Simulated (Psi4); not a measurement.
# SiHClO (SMILES O[Si]Cl): PBE/pcseg-3 (density fitting, sweep point 4)

What is the vertical ionisation energy of SiHClO at PBE/pcseg-3 (density fitting, sweep point 4)? 

The calculation is run with Psi4 1.11.

## (1) Starting point

SiHClO has 4 atoms, charge 0, and is taken as a singlet. As SMILES, `O[Si]Cl`. The coordinates come from a PBE0-D4/def2-TZVP relaxation.

Bond lengths: O1–Si2 1.637 Å, Si2–Cl3 2.110 Å, O1–H4 0.963 Å. Angles: O1–Si2–Cl3 101.3°, Si2–O1–H4 120.4°.

## (2) The energy at PBE/pcseg-3 (density fitting, sweep point 4)

Input file calc.py:

```python
import psi4

psi4.set_memory(1600000000)
psi4.set_num_threads(1)
psi4.core.set_output_file('psi4.out', False)

molecule = psi4.geometry("""
O     -1.72305228     0.85075470    -0.58335845
Si    -0.82051908    -1.49231672     1.22265280
Cl     3.14129174    -1.32469801     0.79633059
H     -0.49284057     1.85268749    -1.47398638
units bohr
symmetry c1
""")

psi4.set_options({
    'basis': 'pcseg-3',
    'reference': 'rks',
    'puream': True,
    'scf_type': 'df',
    'dft_radial_points': 99,
    'dft_spherical_points': 590,
})

e = psi4.energy('pbe')
print(f'total energy {e:.8f} hartree = {e * 27.211386:.5f} eV')
```

Run with:

```console
python calc.py
```

psi4.out:

```text
[...]
  Running in c1 symmetry.
[...]
  Nuclear repulsion =  131.427828356113906
[...]
  Multiplicity = 1
[...]
  Nalpha       = 20
  Nbeta        = 20
[...]
    Number of basis functions: 221
[...]
   @DF-RKS iter   1:  -824.97970774275939   -1.04940e-01   4.06799e-03 DIIS/ADIIS
[...]
   @DF-RKS iter   9:  -825.26705417631649   -3.15604e-07   9.77076e-07 DIIS
[...]
    Orbital Energies [Eh]
    ---------------------
    Doubly Occupied:
       1A   -100.647447     2A    -65.442103     3A    -18.787419
       4A     -9.172734     5A     -6.991022     6A     -6.988114
       7A     -6.986648     8A     -5.098083     9A     -3.511465
      10A     -3.508512    11A     -3.503805    12A     -0.949978
      13A     -0.751270    14A     -0.527751    15A     -0.418263
      16A     -0.345542    17A     -0.342777    18A     -0.300166
      19A     -0.292185    20A     -0.242116
[...]
  @DF-RKS Final Energy:  -825.26705417631649
   => Energetics <=
    Nuclear Repulsion Energy =            131.4278283561139062
    One-Electron Energy =               -1402.8694820038301714
    Two-Electron Energy =                 503.8984594582594809
    DFT Exchange-Correlation Energy =     -57.7238599868596722
    Empirical Dispersion Energy =           0.0000000000000000
    VV10 Nonlocal Energy =                  0.0000000000000000
    Total Energy =                       -825.2670541763164920
[...]
 Multipole Moments:
 ------------------------------------------------------------------------------------
     Multipole            Electronic (a.u.)      Nuclear  (a.u.)        Total (a.u.)
 ------------------------------------------------------------------------------------
 L = 1.  Multiply by 2.5417464519 to convert [e a0] to [Debye]
 Dipole X            :          1.7217604           -1.7990066           -0.0772461
 Dipole Y            :         -1.2878485            1.5691346            0.2812861
 Dipole Z            :          0.9020674           -1.1208639           -0.2187965
 Magnitude           :                                                    0.3646378
[...]
```

Standard output:

```text
total energy -825.26705418 hartree = -22456.66036 eV
```

It took 31 s on 1 thread of Intel Xeon Platinum 8488C (Sapphire Rapids), shared host; peak memory 0.94 GiB.

## (3) The doublet cation at the same level

Input file run.py:

```python
import psi4

psi4.set_memory('1600 MB')
psi4.set_num_threads(1)
psi4.core.set_output_file('output.dat', False)

molecule = psi4.geometry("""
1 2
O     -1.72305228     0.85075470    -0.58335845
Si    -0.82051908    -1.49231672     1.22265280
Cl     3.14129174    -1.32469801     0.79633059
H     -0.49284057     1.85268749    -1.47398638
units au
symmetry c1
""")

psi4.set_options(dict(reference='uks', puream=True, scf_type='df', dft_radial_points=99, dft_spherical_points=590, maxiter=150))

e = psi4.energy("pbe/pcseg-3")
print(f'pbe/pcseg-3 energy: {e:.10f} Eh')
```

Run with:

```console
python run.py
```

output.dat:

```text
[...]
  Running in c1 symmetry.
[...]
  Nuclear repulsion =  131.427828356113906
[...]
  Multiplicity = 2
[...]
  Nalpha       = 20
  Nbeta        = 19
[...]
    Number of basis functions: 221
[...]
   @DF-UKS iter   1:  -824.65759977630955    2.17168e-01   3.81799e-03 DIIS/ADIIS
[...]
   @DF-UKS iter  11:  -824.90586762639953   -3.14133e-08   3.19635e-07 DIIS
[...]
   @S^2 Observed:                7.543487770E-01
[...]
    Orbital Energies [Eh]
    ---------------------
    Alpha Occupied:
       1A   -100.914728     2A    -65.763374     3A    -19.030667
       4A     -9.436155     5A     -7.259550     6A     -7.249656
       7A     -7.249020     8A     -5.413989     9A     -3.827625
      10A     -3.824679    11A     -3.821133    12A     -1.187462
      13A     -1.004527    14A     -0.775482    15A     -0.670708
      16A     -0.587646    17A     -0.578156    18A     -0.540948
      19A     -0.536302    20A     -0.525170
    Alpha Virtual:
      21A     -0.369650    22A     -0.283819    23A     -0.236922
      24A     -0.176690    25A     -0.128039    26A     -0.106490
[...]
  @DF-UKS Final Energy:  -824.90586762639953
   => Energetics <=
    Nuclear Repulsion Energy =            131.4278283561139062
    One-Electron Energy =               -1392.2030025325796032
    Two-Electron Energy =                 493.2912921760252516
    DFT Exchange-Correlation Energy =     -57.4219856259590813
    Empirical Dispersion Energy =           0.0000000000000000
    VV10 Nonlocal Energy =                  0.0000000000000000
    Total Energy =                       -824.9058676263995267
[...]
 Multipole Moments:
 ------------------------------------------------------------------------------------
     Multipole            Electronic (a.u.)      Nuclear  (a.u.)        Total (a.u.)
 ------------------------------------------------------------------------------------
 L = 1.  Multiply by 2.5417464519 to convert [e a0] to [Debye]
 Dipole X            :          1.0287089           -1.7990066           -0.7702977
 Dipole Y            :         -1.7592652            1.5691346           -0.1901306
 Dipole Z            :          1.3299477           -1.1208639            0.2090838
 Magnitude           :                                                    0.8205024
[...]
```

Standard output:

```text
pbe/pcseg-3 energy: -824.9058676264 Eh
```

Wall time 53 s (1 thread of Intel Xeon Platinum 8488C (Sapphire Rapids), shared host); peak memory 0.94 GiB.

## (4) Summary of results

Level: PBE/pcseg-3 (density fitting, sweep point 4).

| quantity | value |
| --- | --- |
| singlet SiHClO: total energy | -825.26705 Eh |
| singlet SiHClO: dipole moment | 0.93 D |
| singlet SiHClO: HOMO energy | -6.59 eV |
| singlet SiHClO: LUMO energy | -2.90 eV |
| singlet SiHClO: HOMO–LUMO gap | 3.68 eV |
| doublet cation: total energy | -824.90587 Eh |
| doublet cation: HOMO energy (highest over α and β) | -14.29 eV |
| doublet cation: LUMO energy (lowest over α and β) | -13.01 eV |
| doublet cation: ⟨S²⟩ | 0.754 |
| vertical ionisation energy (to the doublet cation) | 9.828 eV |

**Reading.** The vertical ionisation energy comes to 9.83 eV (948 kJ/mol). The negative HOMO energy of the first species, 6.59 eV, lies 3.24 eV below that difference.
